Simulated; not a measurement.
A nudged elastic band was laid between two geometries of CH5B + ClH (9 atoms, charge 0, multiplicity 1).

Level of theory: RKS PBE0-D4/def2-SVP.

- movable images: 5
- climbing image: yes
- spring: 5.0 eV/Å²
- optimiser: quadratic models (default)
- start path: through a guess of the saddle point
- force threshold: 0.03 eV/Å
- iteration limit: 60
- end points: relaxed

Image 0:

```xyz
9
Properties=species:S:1:pos:R:3
B 0.013 -0.004 0.364
C 0.129 0.392 1.876
H -0.728 0.105 2.505
H 1.066 0.083 2.362
H 0.139 1.502 1.864
H 0.998 -0.008 -0.344
H -1.070 -0.021 -0.184
Cl 0.067 -2.576 0.539
H -1.048 -2.660 1.179
```

Image 6:

```xyz
9
Properties=species:S:1:pos:R:3
B -0.071 -0.690 -0.728
C -0.023 0.035 2.607
H -0.945 0.297 3.144
H 0.839 0.138 3.279
H 0.102 0.712 1.752
H 1.019 -0.187 -0.798
H -1.098 -0.065 -0.763
Cl -0.168 -2.423 -0.591
H -0.089 -1.003 2.257
```

(1) What changes between the two ends?

(2) Give the energies along the band, and the barrier.

(3) What is the geometry of the highest image?

(4) What are the harmonic wavenumbers there?

## Answers

(1) Bonds broken: B1–C2, Cl8–H9. Bonds formed: B1–Cl8, C2–H9. CH5B + ClH becomes BClH2 + CH4.

(2) The forces met the threshold. The highest image is number 3 of 0 to 6, 11.6 kcal/mol above the first end and 33.0 kcal/mol above the last; the last end lies 21.4 kcal/mol below the first. A vibrational analysis at the climbing image gives one clearly imaginary mode, 815i cm⁻¹: a first-order saddle point. The orbitals stay closed-shell, which can raise the energy where a bond breaks towards radicals; this wasn't checked here.

```tsv
image	path coordinate (Å)	energy (kcal/mol)	B1–C2 (Å)	Cl8–H9 (Å)	B1–Cl8 (Å)
0	0.00	0.0	1.57	1.29	2.58
1	0.80	0.2	1.57	1.29	2.61
2	1.61	2.4	1.57	1.29	2.65
3	2.41	11.6	1.68	1.50	2.13
4	3.28	-12.3	2.28	2.18	1.81
5	4.15	-20.4	2.92	2.74	1.75
6	5.02	-21.4	3.41	3.18	1.74
```

(3) 
```xyz
9
Properties=species:S:1:pos:R:3
B -0.051 -0.287 0.272
C -0.025 0.057 1.921
H -0.951 -0.090 2.495
H 0.847 -0.245 2.520
H 0.080 1.142 1.748
H 1.015 -0.085 -0.247
H -1.092 0.039 -0.234
Cl -0.170 -2.417 0.345
H -0.088 -1.299 1.338
```

(4) 815i, 178, 375, 478, 507, 732, 747, 805, 951, 1042, 1096, 1178, 1304, 1422, 1449, 1688, 2602, 2721, 3053, 3145, 3179 cm⁻¹.

Run time: 2.7 min on 1 thread of Arm Neoverse V2 (shared host), peak memory 0.16 GiB.
